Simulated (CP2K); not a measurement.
# AM1 run of C3H4ClF (SMILES C=C(Cl)CF)

Aim: the energy difference between two shapes of C3H4ClF at AM1, from 2 runs. 

Program for the calculation: CP2K 2026.2.

**1. The structure to begin with**

C3H4ClF: 9 atoms, total charge 0, spin state singlet. SMILES: `C=C(Cl)CF`. Geometry: relaxed at GFN2-xTB. This is one conformer, not always the lowest.

Bond lengths: C1–C2 1.319 Å, C2–Cl3 1.734 Å, C2–C4 1.501 Å, C4–F5 1.367 Å, C1–H6 1.075 Å, C1–H7 1.074 Å, C4–H8 1.097 Å, C4–H9 1.097 Å. Some angles: C1–C2–Cl3 122.1°, C1–C2–C4 126.0°, Cl3–C2–C4 111.9°, C2–C4–F5 111.2°, C2–C1–H6 120.1°, C2–C1–H7 122.1°, C2–C4–H8 110.7°, C2–C4–H9 110.8°, F5–C4–H8 107.3°, F5–C4–H9 107.3°.

**2. Energy and forces at AM1**

The input, molecule.xyz:

```xyz
9

C      0.506990     0.872340    -0.977150
C      0.502340    -0.073700    -0.058760
Cl     1.942420    -0.926000     0.393950
C     -0.694290    -0.547900     0.712420
F     -1.824450     0.121910     0.334190
H     -0.405840     1.380060    -1.233060
H      1.403380     1.163360    -1.493150
H     -0.872780    -1.615110     0.534600
H     -0.557770    -0.374960     1.786950
```

The input, mol.inp:

```
&GLOBAL
  PROJECT_NAME mol
  RUN_TYPE ENERGY_FORCE
  PRINT_LEVEL MEDIUM
&END GLOBAL
&FORCE_EVAL
  METHOD Quickstep
  &DFT
    CHARGE 0
    MULTIPLICITY 1
    &QS
      METHOD AM1
      EPS_DEFAULT 1.0E-10
      &SE
        &COULOMB
          CUTOFF [angstrom] 50
          RC_RANGE [angstrom] 0
        &END COULOMB
        &EXCHANGE
          CUTOFF [angstrom] 50
          RC_RANGE [angstrom] 0
        &END EXCHANGE
      &END SE
    &END QS
    &POISSON
      PERIODIC NONE
      POISSON_SOLVER ANALYTIC
    &END POISSON
    &SCF
      SCF_GUESS ATOMIC
      EPS_SCF 1.0E-07
      MAX_SCF 150
      ADDED_MOS 8
      &DIAGONALIZATION
        ALGORITHM STANDARD
      &END DIAGONALIZATION
      &MIXING
        METHOD DIRECT_P_MIXING
        ALPHA 0.4
      &END MIXING
    &END SCF
    &PRINT
      &MOMENTS
        PERIODIC F
        REFERENCE COM
        MAX_MOMENT 1
      &END MOMENTS
      &MO ON
        ENERGIES T
        OCCUPATION_NUMBERS T
        NDIGITS 6
        &EACH
          QS_SCF 0
        &END EACH
        ADD_LAST NUMERIC
      &END MO
      &HIRSHFELD OFF
      &END HIRSHFELD
    &END PRINT
  &END DFT
  &SUBSYS
    &CELL
      ABC [angstrom] 11.8 11 11.3
      PERIODIC NONE
    &END CELL
    &TOPOLOGY
      COORD_FILE_NAME molecule.xyz
      COORD_FILE_FORMAT XYZ
      &CENTER_COORDINATES
      &END CENTER_COORDINATES
    &END TOPOLOGY
  &END SUBSYS
  &PRINT
    &FORCES ON
    &END FORCES
  &END PRINT
&END FORCE_EVAL
```

Run with:

```
$ OMP_NUM_THREADS=1 cp2k.psmp -i mol.inp -o mol.out
```

The log of the run:

```text
CP2K| version string:                                       CP2K version 2026.2
 CP2K| Input file name                                                   mol.inp

 GLOBAL| Basis set file name                                           BASIS_SET
 GLOBAL| Potential file name                                           POTENTIAL
 GLOBAL| Coordinate file name                                       molecule.xyz
 GLOBAL| Method name                                                        CP2K
 GLOBAL| Project name                                                        mol
 GLOBAL| Run type                                                   ENERGY_FORCE
 GLOBAL| FFT library                                                       FFTW3
 GLOBAL| Diagonalization library                                       ScaLAPACK
 GLOBAL| Global print level                                               MEDIUM
 GLOBAL| Total number of message passing processes                             1
 GLOBAL| Number of threads for this process                                    1
 GLOBAL| CPU model name                                                  UNKNOWN

 CELL| Volume [angstrom^3]:                                          1466.740000
 CELL| Vector a [angstrom]:      11.800     0.000     0.000   |a| =    11.800000
 CELL| Vector b [angstrom]:       0.000    11.000     0.000   |b| =    11.000000
 CELL| Vector c [angstrom]:       0.000     0.000    11.300   |c| =    11.300000
 CELL| Angle (b,c), alpha [degree]:                                    90.000000
 CELL| Angle (a,c), beta  [degree]:                                    90.000000
 CELL| Angle (a,b), gamma [degree]:                                    90.000000
 CELL| Numerically orthorhombic:                                             YES
 CELL| Periodicity                                                          NONE

 GENERATE|  Preliminary Number of Bonds generated:                             0
 GENERATE|  Achieved consistency in connectivity generation.

                                   2008 - 2015

 SEMIEMPIRICAL|                             Coulomb Integral cutoff/taper values
 SEMIEMPIRICAL| Cutoff [a.u.]                                             94.486
 SEMIEMPIRICAL| Taper  [a.u.]                                             94.486
 SEMIEMPIRICAL| Range  [a.u.]                                              0.000

 SEMIEMPIRICAL|                            Exchange Integral cutoff/taper values
 SEMIEMPIRICAL| Cutoff [a.u.]                                             94.486
 SEMIEMPIRICAL| Taper  [a.u.]                                             94.486
 SEMIEMPIRICAL| Range  [a.u.]                                              0.000

 ATOMIC KIND INFORMATION

  1. Atomic kind: C                                     Number of atoms:       3

     Orbital Basis Set                                             Carbon_STO-6G

       Number of orbital shell sets:                                           2
       Number of orbital shells:                                               2
       Number of primitive Cartesian functions:                               12
       Number of Cartesian basis functions:                                    4
       Number of spherical basis functions:                                    4
       Norm type:                                                              2

     AE Potential information for                                         Carbon
       Gaussian exponent of the core charge distribution:               3.373250
       Electronic configuration (s p d ...):                       2   2   0   0

  2. Atomic kind: Cl                                    Number of atoms:       1

     Orbital Basis Set                                           Chlorine_STO-6G

       Number of orbital shell sets:                                           2
       Number of orbital shells:                                               2
       Number of primitive Cartesian functions:                               12
       Number of Cartesian basis functions:                                    4
       Number of spherical basis functions:                                    4
       Norm type:                                                              2

     AE Potential information for                                       Chlorine
       Gaussian exponent of the core charge distribution:               2.040608
       Electronic configuration (s p d ...):                       2   5   0   0

  3. Atomic kind: F                                     Number of atoms:       1

     Orbital Basis Set                                           Fluorine_STO-6G

       Number of orbital shell sets:                                           2
       Number of orbital shells:                                               2
       Number of primitive Cartesian functions:                               12
       Number of Cartesian basis functions:                                    4
       Number of spherical basis functions:                                    4
       Norm type:                                                              2

     AE Potential information for                                       Fluorine
       Gaussian exponent of the core charge distribution:               3.858025
       Electronic configuration (s p d ...):                       2   5   0   0

  4. Atomic kind: H                                     Number of atoms:       4

     Orbital Basis Set                                           Hydrogen_STO-6G

       Number of orbital shell sets:                                           1
       Number of orbital shells:                                               1
       Number of primitive Cartesian functions:                                6
       Number of Cartesian basis functions:                                    1
       Number of spherical basis functions:                                    1
       Norm type:                                                              2

     AE Potential information for                                       Hydrogen
       Gaussian exponent of the core charge distribution:              12.500000
       Electronic configuration (s p d ...):                       1   0   0   0

 MOLECULE KIND INFORMATION

 All atoms are their own molecule, skipping detailed information

 TOTAL NUMBERS AND MAXIMUM NUMBERS

  Total number of            - Atomic kinds:                                   4
                             - Atoms:                                          9
                             - Shell sets:                                    14
                             - Shells:                                        14
                             - Primitive Cartesian functions:                 84
                             - Cartesian basis functions:                     24
                             - Spherical basis functions:                     24

  Maximum angular momentum of the orbital basis functions:                     1

 MODULE QUICKSTEP: ATOMIC COORDINATES IN ANGSTROM

   Atom Kind Element         X             Y             Z       Z(eff)     Mass
      1    1 C     6      6.348005      6.489865      4.525950   4.0000  12.0107
      2    1 C     6      6.343355      5.543825      5.444340   4.0000  12.0107
      3    2 Cl   17      7.783435      4.691525      5.897050   7.0000  35.4530
      4    1 C     6      5.146725      5.069625      6.215520   4.0000  12.0107
      5    3 F     9      4.016565      5.739435      5.837290   7.0000  18.9984
      6    4 H     1      5.435175      6.997585      4.270040   1.0000   1.0079
      7    4 H     1      7.244395      6.780885      4.009950   1.0000   1.0079
      8    4 H     1      4.968235      4.002415      6.037700   1.0000   1.0079
      9    4 H     1      5.283245      5.242565      7.290050   1.0000   1.0079

 SCF PARAMETERS         Density guess:                                    ATOMIC
                        --------------------------------------------------------
                        max_scf:                                             150
                        max_scf_history:                                       0
                        max_diis:                                              4
                        --------------------------------------------------------
                        eps_scf:                                        1.00E-07
                        eps_scf_history:                                0.00E+00
                        eps_diis:                                       1.00E-01
                        eps_eigval:                                     1.00E-05
                        --------------------------------------------------------
                        level_shift [a.u.]:                             0.000000
                        added MOs                                         8    0
                        --------------------------------------------------------
                        Mixing method:                           DIRECT_P_MIXING
                        --------------------------------------------------------
                        No outer SCF

 PW_GRID| Information for grid number                                          1
 PW_GRID| Cutoff [a.u.]                                                      1.0
 PW_GRID| spherical cutoff:                                                   NO
 PW_GRID|   Bounds   1             -6       5                Points:          12
 PW_GRID|   Bounds   2             -4       4                Points:           9
 PW_GRID|   Bounds   3             -4       4                Points:           9
 PW_GRID| Volume element (a.u.^3)   10.18         Volume (a.u.^3)      9898.0523
 PW_GRID| Grid span                                                    FULLSPACE

 POISSON| Solver                                                        ANALYTIC
 POISSON| Periodicity                                                       NONE

 Extrapolation method: initial_guess

 Number of electrons:                                                         30
 Number of occupied orbitals:                                                 15
 Number of molecular orbitals:                                                23

 Number of orbital functions:                                                 24
 Number of independent orbital functions:                                     24

 SCF WAVEFUNCTION OPTIMIZATION

  Step     Update method      Time    Convergence         Total energy    Change
  ------------------------------------------------------------------------------
     1 P_Mix/Diag. 0.40E+00    0.0     0.75966422       -41.1756677337 -4.12E+01
     2 P_Mix/Diag. 0.40E+00    0.0     0.47188894       -43.3369140801 -2.16E+00
     3 P_Mix/Diag. 0.40E+00    0.0     0.29076642       -44.9056161886 -1.57E+00
     4 P_Mix/Diag. 0.40E+00    0.0     0.17934680       -45.9519956894 -1.05E+00
     5 P_Mix/Diag. 0.40E+00    0.0     0.11181015       -46.6208397925 -6.69E-01
     6 P_Mix/Diag. 0.40E+00    0.0     0.07975550       -47.0384508655 -4.18E-01
     7 DIIS/Diag.  0.86E-02    0.0     0.10322728       -47.2956872214 -2.57E-01
     8 P_Mix/Diag. 0.40E+00    0.0     0.00103596       -47.6948696394 -3.99E-01
     9 DIIS/Diag.  0.78E-04    0.0     0.00080919       -47.6948710605 -1.42E-06
    10 DIIS/Diag.  0.15E-03    0.0     0.00032721       -47.6948741798 -3.12E-06
    11 DIIS/Diag.  0.24E-03    0.0     0.00020113       -47.6948736027  5.77E-07
    12 DIIS/Diag.  0.18E-03    0.0     0.00008650       -47.6948739505 -3.48E-07
    13 DIIS/Diag.  0.20E-03    0.0     0.00083791       -47.6948738075  1.43E-07
    14 DIIS/Diag.  0.27E-05    0.0     0.00000612       -47.6948745544 -7.47E-07
    15 DIIS/Diag.  0.13E-05    0.0     0.00000543       -47.6948745545 -8.75E-11
    16 DIIS/Diag.  0.18E-06    0.0     0.00000073       -47.6948745545 -2.17E-11
    17 DIIS/Diag.  0.43E-07    0.0     0.00000004       -47.6948745545 -5.68E-13

  *** SCF run converged in    17 steps ***

  Core-core repulsion energy [eV]:                           2179.89913961140837
  Core Hamiltonian energy [eV]:                             -2101.05991739470301
  Two-electron integral energy [eV]:                        -2753.36552342171808
  Electronic energy [eV]:                                   -3477.74267910556182

  Total energy [eV]:                                        -1297.84353949415322

  Atomic reference energy [eV]:                              1295.86727622578405
  Heat of formation [kcal/mol]:                               -45.57371723944907

 MO| EIGENVALUES AND OCCUPATION NUMBERS
 MO|
 MO|  Index      Eigenvalue [a.u.]        Eigenvalue [eV]             Occupation
 MO|      1              -1.818394             -49.481006               2.000000
 MO|      2              -1.395348             -37.969354               2.000000
 MO|      3              -1.262775             -34.361848               2.000000
 MO|      4              -1.044868             -28.432303               2.000000
 MO|      5              -0.783304             -21.314782               2.000000
 MO|      6              -0.663335             -18.050271               2.000000
 MO|      7              -0.641363             -17.452364               2.000000
 MO|      8              -0.623474             -16.965586               2.000000
 MO|      9              -0.562271             -15.300173               2.000000
 MO|     10              -0.507315             -13.804739               2.000000
 MO|     11              -0.505993             -13.768758               2.000000
 MO|     12              -0.468201             -12.740407               2.000000
 MO|     13              -0.449600             -12.234235               2.000000
 MO|     14              -0.436528             -11.878529               2.000000
 MO|     15              -0.381067             -10.369363               2.000000
 MO|     16               0.020967               0.570541               0.000000
 MO|     17               0.038674               1.052384               0.000000
 MO|     18               0.112175               3.052434               0.000000
 MO|     19               0.136918               3.725717               0.000000
 MO|     20               0.138854               3.778397               0.000000
 MO|     21               0.152568               4.151593               0.000000
 MO|     22               0.166198               4.522476               0.000000
 MO|     23               0.175866               4.785549               0.000000
 MO| Sum:                                                              30.000000
 MO| E(Fermi):           -0.381067 a.u.        -10.369363 eV
 MO| Band gap:            0.402034 a.u.         10.939904 eV

 POPULATION ANALYSIS

  # Atom   Element   Kind        Atomic population                    Net charge
       1      C         1                 4.180029                     -0.180029
       2      C         1                 4.137216                     -0.137216
       4      C         1                 3.944168                      0.055832
       3      Cl        2                 7.042015                     -0.042015
       5      F         3                 7.170840                     -0.170840
       6      H         4                 0.859079                      0.140921
       7      H         4                 0.865310                      0.134690
       8      H         4                 0.900613                      0.099387
       9      H         4                 0.900731                      0.099269
 # Total charge                          30.000000                     -0.000000

 SE_DIPOLE| Dipole type                                             non-periodic
 SE_DIPOLE| Moment [a.u.]          -0.08129752       0.01606128      -0.00445323
 SE_DIPOLE| Moment [Debye]         -0.20663766       0.04082370      -0.01131899
 SE_DIPOLE| Derivative [a.u.]       0.00000000       0.00000000       0.00000000

 ENERGY| Total FORCE_EVAL ( QS ) energy [hartree]            -47.694874554549827

 FORCES| Atomic forces [hartree/bohr]
 FORCES|   Atom     x               y               z               |f|
 FORCES|      1  2.76417102E-03 -1.02143775E-03  1.67830181E-04   2.95163403E-03
 FORCES|      2  1.70455779E-02 -2.49198946E-02  1.99130053E-02   3.61673976E-02
 FORCES|      3 -9.48904433E-03  6.94767718E-03 -4.24559750E-03   1.25034907E-02
 FORCES|      4  6.75203796E-03  9.49401486E-03 -1.08660131E-02   1.59309942E-02
 FORCES|      5 -2.46333337E-02  1.28421261E-02 -6.54873301E-03   2.85413251E-02
 FORCES|      6 -1.45772439E-02  1.04461552E-02 -6.31783587E-03   1.90140277E-02
 FORCES|      7  1.35628973E-02  6.78832302E-03 -1.00691379E-02   1.82049732E-02
 FORCES|      8  1.10991459E-03 -2.25600087E-02 -3.32663605E-03   2.28309529E-02
 FORCES|      9  7.46502328E-03  1.98304471E-03  2.12931180E-02   2.26507376E-02
 FORCES| Sum    -2.03309591E-15  2.42861287E-16  5.41233725E-16
 FORCES| Total atomic force                                       2.11787501E-15

 MEMORY| Estimated peak process memory [MiB]                                 138

 -------------------------------------------------------------------------------
 ----                             MULTIGRID INFO                            ----
 -------------------------------------------------------------------------------
 total grid count     :          1806              cutoff [a.u.]            1.00

 -------------------------------------------------------------------------------
 -                                                                             -
 -                                T I M I N G                                  -
 -                                                                             -
 -------------------------------------------------------------------------------
 SUBROUTINE                       CALLS  ASD         SELF TIME        TOTAL TIME
                                MAXIMUM       AVERAGE  MAXIMUM  AVERAGE  MAXIMUM
 CP2K                                 1  1.0    0.003    0.003    0.037    0.037
 qs_forces                            1  2.0    0.000    0.000    0.028    0.028
 qs_energies                          1  3.0    0.000    0.000    0.027    0.027
 scf_env_do_scf                       1  4.0    0.000    0.000    0.025    0.025
 scf_env_do_scf_inner_loop           17  5.0    0.001    0.001    0.025    0.025
 qs_scf_new_mos                      17  6.0    0.000    0.000    0.017    0.017
 calculate_dm_sparse                 17  7.0    0.000    0.000    0.011    0.011
 cp_dbcsr_plus_fm_fm_t               17  8.0    0.000    0.000    0.010    0.010
 dbcsr_multiply_generic              17  9.0    0.000    0.000    0.008    0.008
 rebuild_ks_matrix                   18  6.8    0.000    0.000    0.006    0.006
 build_se_fock_matrix                18  7.8    0.000    0.000    0.006    0.006
 qs_ks_update_qs_env                 17  6.0    0.000    0.000    0.006    0.006
 build_fock_matrix_coulomb           18  8.8    0.001    0.001    0.004    0.004
 make_m2s                            34 10.0    0.000    0.000    0.004    0.004
 qs_init_subsys                       1  2.0    0.001    0.001    0.003    0.003
 -------------------------------------------------------------------------------

 -------------------------------------------------------------------------------
```

It took 0.28 s on 1 thread of Arm Neoverse V1, shared host.

(Continued in part 2 of 2.)
